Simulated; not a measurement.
Stretching the C1–S2 bond in CH4S (SMILES CS) (multiplicity 1 held, fragments rigid). Energies count from the point at 1.823 Å.
Geometry at that point (charge 0, multiplicity 1):
```tsv
atom	x (Å)	y (Å)	z (Å)
C	-1.0696	-0.4350	0.0783
S	0.5851	0.3188	-0.0544
H	-1.2140	-0.9036	1.0494
H	-1.7831	0.3805	-0.0271
H	-1.2409	-1.1556	-0.7185
H	1.2940	-0.8118	0.0960
```

Signs of static correlation in cc-pV(T+d)Z, with CASSCF(4,3), from runs.

```
R (Å)  T1 of restricted CCSD  ⟨S²⟩ of UHF  largest double amplitude of restricted CCSD  weight of the CASSCF reference in MRCISD  CASSCF natural occupations
-----  ---------------------  -----------  -------------------------------------------  ----------------------------------------  --------------------------
1.458                  0.009        0.000                                        0.038                                     0.895              2.00 1.98 0.02
1.641                  0.009        0.000                                        0.038                                     0.891              2.00 1.99 0.01
1.823                  0.009        0.000                                        0.039                                     0.890              2.00 1.98 0.02
2.005                  0.010        0.000                                        0.040                                     0.889              2.00 1.96 0.04
2.188                  0.012        0.000                                          ___                                     0.888              2.00 1.93 0.07
2.461                  0.017          ___                                        0.162                                     0.888              2.00 1.86 0.15
2.735                  0.025        0.794                                        0.240                                     0.888              2.00 1.74 0.26
3.190                  0.043        0.962                                        0.383                                     0.889              2.00 1.49 0.51
3.646                  0.061        1.006                                        0.530                                     0.889              2.00 1.28 0.72
4.193                  0.077        1.018                                        0.674                                     0.889              2.00 1.13 0.87
4.922                  0.085        1.021                                        0.782                                     0.889              2.00 1.04 0.96
5.834                  0.086        1.022                                        0.833                                     0.890              2.00 1.01 0.99
```

Problem. Some entries are withheld; supply them.

Solution. 
- 2.188, largest double amplitude of restricted CCSD: 0.085
- 2.461, ⟨S²⟩ of UHF: 0.499

Doubts at one or more of the structures used: active orbitals that take no part (SC-NEVPT2 on CASSCF(4,3)/cc-pV(T+d)Z); a restricted determinant that unrestricted orbitals would lower (R-CCSD(T)/cc-pV(T+d)Z); other coupled-cluster roots lie near (R-CCSD(T)/cc-pV(T+d)Z); T1 above 0.05 (R-CCSD(T)/cc-pV(T+d)Z, U-CCSD(T)/cc-pV(T+d)Z); a spin-contaminated determinant (U-CCSD(T)/cc-pV(T+d)Z); the program's own flag: other amplitudes (U-CCSD(T)/cc-pV(T+d)Z).
